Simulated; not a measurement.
**Lattice constants (Å) in related cells**

A. Na (bcc, Im-3m)
B. K (bcc, Im-3m)
C. Cs (bcc, Im-3m)

Plane-wave PAW calculations with the program, its default PAW set. Each column's cells are at rest at that level. Cells are local rest points, mostly with their start's symmetry. Distinct lengths of the conventional cell; for sheets those of the run's cell.

| cell | PBE | r2SCAN (own geometry) |
|---|---|---|
| A | 4.199 | 4.225 |
| B | 5.285 | 5.349 |
| C | 6.153 | 6.263 |

With PBE the first length is lowest for A and highest for C. With r2SCAN (own geometry) the first length is lowest for A and highest for C.
